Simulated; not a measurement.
A run for the program: U-r2SCAN/def2-TZVPP on H3Si (SMILES [SiH3]), 2S+1 = 2.

Input:
```yaml
crystal:
  periodic: [false, false, false]
  atoms:
    - {symbol: Si, position_ang: [-0.00035152, 0.00003465, 0.07224748]}
    - {symbol: H, position_ang: [-0.57613695, 1.29214905, -0.37543800]}
    - {symbol: H, position_ang: [1.40995951, -0.14581725, -0.36508436]}
    - {symbol: H, position_ang: [-0.82839242, -1.14686728, -0.37549507]}
basis:
  gaussian:
    orbitals: def2-TZVPP
hamiltonian:
  xc: {name: r2SCAN}
magnetization: {spin_polarized: true, initial_magnetization: 1}
accuracy: high
phonons: {}
```

Output:

```
WARN dft: RAYON_NUM_THREADS=2 ignored (pool sized by the plan → 2); use --threads N
Functional definition: r2SCAN
integrals: 0.09 GiB planned
1451 factors; integrals over basis functions are off by at most 2.1e-9 eV
mean field: 0.34 GiB planned
mean field evaluation 1: about -7923.5732 eV, gradient 8.7e0 eV
mean field evaluation 2: about -7924.0366 eV, gradient 4.6e0 eV
mean field evaluation 4: about -7924.1622 eV, gradient 1.1e-1 eV
mean field evaluation 8: about -7924.1611 eV, gradient 3.6e-3 eV
mean field evaluation 16: about -7924.1611 eV, gradient 1.7e-6 eV
mean field -7924.16112505 eV, -291.2075501564 hartree, gradient 4.2e-8 eV, S^2 0.755338; 0 other end points of the search recorded, 0 dependent functions left out
the calculation of the forces begins
reference -7924.16112797 eV, -291.2075502634 hartree; 9, 8 occupied and 75, 76 virtual orbitals, 1451 factors
these checks for a lower state are left out or cut short: stability, starts, cluster_reference, orbital_swaps, neighbouring_geometries, increment
integrals: 0.09 GiB planned
1451 factors; integrals over basis functions are off by at most 2.1e-9 eV
mean field: 0.34 GiB planned
mean field -7924.16104084 eV, -291.2075470615 hartree, gradient 1.6e-8 eV, S^2 0.755338; 0 other end points of the search recorded, 0 dependent functions left out
the calculation of the forces begins
reference -7924.16104375 eV, -291.2075471686 hartree; 9, 8 occupied and 75, 76 virtual orbitals, 1451 factors
these checks for a lower state are left out or cut short: stability, starts, cluster_reference, orbital_swaps, neighbouring_geometries, increment
integrals: 0.09 GiB planned
1451 factors; integrals over basis functions are off by at most 2.1e-9 eV
mean field: 0.34 GiB planned
mean field evaluation 32: about -7924.1610 eV, gradient 1.0e-1 eV
mean field -7924.16104047 eV, -291.2075470480 hartree, gradient 1.7e-8 eV, S^2 0.755338; 0 other end points of the search recorded, 0 dependent functions left out
the calculation of the forces begins
reference -7924.16104338 eV, -291.2075471551 hartree; 9, 8 occupied and 75, 76 virtual orbitals, 1451 factors
these checks for a lower state are left out or cut short: stability, starts, cluster_reference, orbital_swaps, neighbouring_geometries, increment
integrals: 0.09 GiB planned
1451 factors; integrals over basis functions are off by at most 2.1e-9 eV
mean field: 0.35 GiB planned
mean field -7924.16106942 eV, -291.2075481118 hartree, gradient 1.9e-8 eV, S^2 0.755354; 0 other end points of the search recorded, 0 dependent functions left out
the calculation of the forces begins
reference -7924.16107233 eV, -291.2075482188 hartree; 9, 8 occupied and 75, 76 virtual orbitals, 1451 factors
these checks for a lower state are left out or cut short: stability, starts, cluster_reference, orbital_swaps, neighbouring_geometries, increment
integrals: 0.09 GiB planned
1451 factors; integrals over basis functions are off by at most 2.1e-9 eV
mean field: 0.34 GiB planned
mean field -7924.16107006 eV, -291.2075481355 hartree, gradient 1.8e-8 eV, S^2 0.755322; 0 other end points of the search recorded, 0 dependent functions left out
the calculation of the forces begins
reference -7924.16107298 eV, -291.2075482425 hartree; 9, 8 occupied and 75, 76 virtual orbitals, 1451 factors
these checks for a lower state are left out or cut short: stability, starts, cluster_reference, orbital_swaps, neighbouring_geometries, increment
integrals: 0.09 GiB planned
1451 factors; integrals over basis functions are off by at most 2.1e-9 eV
mean field: 0.34 GiB planned
mean field evaluation 64: about -7924.1611 eV, gradient 2.1e-8 eV
mean field -7924.16107371 eV, -291.2075482695 hartree, gradient 2.1e-8 eV, S^2 0.755335; 0 other end points of the search recorded, 0 dependent functions left out
the calculation of the forces begins
reference -7924.16107662 eV, -291.2075483766 hartree; 9, 8 occupied and 75, 76 virtual orbitals, 1451 factors
these checks for a lower state are left out or cut short: stability, starts, cluster_reference, orbital_swaps, neighbouring_geometries, increment
integrals: 0.09 GiB planned
1451 factors; integrals over basis functions are off by at most 2.1e-9 eV
mean field: 0.34 GiB planned
mean field -7924.16107428 eV, -291.2075482906 hartree, gradient 2.1e-8 eV, S^2 0.755340; 0 other end points of the search recorded, 0 dependent functions left out
the calculation of the forces begins
reference -7924.16107720 eV, -291.2075483976 hartree; 9, 8 occupied and 75, 76 virtual orbitals, 1451 factors
these checks for a lower state are left out or cut short: stability, starts, cluster_reference, orbital_swaps, neighbouring_geometries, increment
integrals: 0.09 GiB planned
1451 factors; integrals over basis functions are off by at most 2.1e-9 eV
mean field: 0.34 GiB planned
mean field -7924.16111883 eV, -291.2075499278 hartree, gradient 1.3e-8 eV, S^2 0.755333; 0 other end points of the search recorded, 0 dependent functions left out
the calculation of the forces begins
reference -7924.16112175 eV, -291.2075500349 hartree; 9, 8 occupied and 75, 76 virtual orbitals, 1451 factors
these checks for a lower state are left out or cut short: stability, starts, cluster_reference, orbital_swaps, neighbouring_geometries, increment
integrals: 0.09 GiB planned
1451 factors; integrals over basis functions are off by at most 2.1e-9 eV
mean field: 0.34 GiB planned
mean field -7924.16111870 eV, -291.2075499228 hartree, gradient 1.3e-8 eV, S^2 0.755343; 0 other end points of the search recorded, 0 dependent functions left out
the calculation of the forces begins
reference -7924.16112161 eV, -291.2075500299 hartree; 9, 8 occupied and 75, 76 virtual orbitals, 1451 factors
these checks for a lower state are left out or cut short: stability, starts, cluster_reference, orbital_swaps, neighbouring_geometries, increment
integrals: 0.09 GiB planned
1451 factors; integrals over basis functions are off by at most 2.1e-9 eV
mean field: 0.34 GiB planned
mean field evaluation 96: about -7924.1611 eV, gradient 1.0e-8 eV
mean field -7924.16107455 eV, -291.2075483004 hartree, gradient 1.3e-8 eV, S^2 0.755340; 0 other end points of the search recorded, 0 dependent functions left out
the calculation of the forces begins
reference -7924.16107746 eV, -291.2075484074 hartree; 9, 8 occupied and 75, 76 virtual orbitals, 1451 factors
these checks for a lower state are left out or cut short: stability, starts, cluster_reference, orbital_swaps, neighbouring_geometries, increment
integrals: 0.09 GiB planned
1451 factors; integrals over basis functions are off by at most 2.1e-9 eV
mean field: 0.35 GiB planned
mean field -7924.16107399 eV, -291.2075482797 hartree, gradient 1.2e-8 eV, S^2 0.755336; 0 other end points of the search recorded, 0 dependent functions left out
the calculation of the forces begins
reference -7924.16107690 eV, -291.2075483868 hartree; 9, 8 occupied and 75, 76 virtual orbitals, 1451 factors
these checks for a lower state are left out or cut short: stability, starts, cluster_reference, orbital_swaps, neighbouring_geometries, increment
integrals: 0.09 GiB planned
1451 factors; integrals over basis functions are off by at most 2.1e-9 eV
mean field: 0.34 GiB planned
mean field -7924.16111867 eV, -291.2075499219 hartree, gradient 2.1e-8 eV, S^2 0.755338; 0 other end points of the search recorded, 0 dependent functions left out
the calculation of the forces begins
reference -7924.16112159 eV, -291.2075500289 hartree; 9, 8 occupied and 75, 76 virtual orbitals, 1451 factors
these checks for a lower state are left out or cut short: stability, starts, cluster_reference, orbital_swaps, neighbouring_geometries, increment
integrals: 0.09 GiB planned
1451 factors; integrals over basis functions are off by at most 2.1e-9 eV
mean field: 0.34 GiB planned
mean field -7924.16111868 eV, -291.2075499222 hartree, gradient 2.0e-8 eV, S^2 0.755338; 0 other end points of the search recorded, 0 dependent functions left out
the calculation of the forces begins
reference -7924.16112160 eV, -291.2075500293 hartree; 9, 8 occupied and 75, 76 virtual orbitals, 1451 factors
these checks for a lower state are left out or cut short: stability, starts, cluster_reference, orbital_swaps, neighbouring_geometries, increment
integrals: 0.09 GiB planned
1451 factors; integrals over basis functions are off by at most 2.1e-9 eV
mean field: 0.34 GiB planned
mean field evaluation 128: about -7924.1611 eV, gradient 1.1e-8 eV
mean field -7924.16111849 eV, -291.2075499152 hartree, gradient 1.3e-8 eV, S^2 0.755345; 0 other end points of the search recorded, 0 dependent functions left out
the calculation of the forces begins
reference -7924.16112140 eV, -291.2075500222 hartree; 9, 8 occupied and 75, 76 virtual orbitals, 1451 factors
these checks for a lower state are left out or cut short: stability, starts, cluster_reference, orbital_swaps, neighbouring_geometries, increment
integrals: 0.09 GiB planned
1451 factors; integrals over basis functions are off by at most 2.1e-9 eV
mean field: 0.34 GiB planned
mean field -7924.16111868 eV, -291.2075499222 hartree, gradient 1.3e-8 eV, S^2 0.755330; 0 other end points of the search recorded, 0 dependent functions left out
the calculation of the forces begins
reference -7924.16112159 eV, -291.2075500292 hartree; 9, 8 occupied and 75, 76 virtual orbitals, 1451 factors
Total energy: -7924.16112797 eV, -291.2075502634 hartree
Atom 0 at    -0.000352     0.000035     0.072247 Å, force    -0.000000    -0.000001     0.000138 eV/Å
Atom 1 at    -0.576137     1.292149    -0.375438 Å, force    -0.000019     0.000042    -0.000046 eV/Å
Atom 2 at     1.409960    -0.145817    -0.365084 Å, force     0.000045    -0.000005    -0.000045 eV/Å
Atom 3 at    -0.828392    -1.146867    -0.375495 Å, force    -0.000026    -0.000037    -0.000046 eV/Å
Dipole moment:    -0.000055     0.000006     0.011254 e Å
Vibrations: 714.69 929.52 929.53 2198.29 2237.43 2237.47 cm⁻¹, zero-point energy 0.573236 eV
```

Self-consistency was reached.

Cost: about 70 core-seconds (a rough figure).
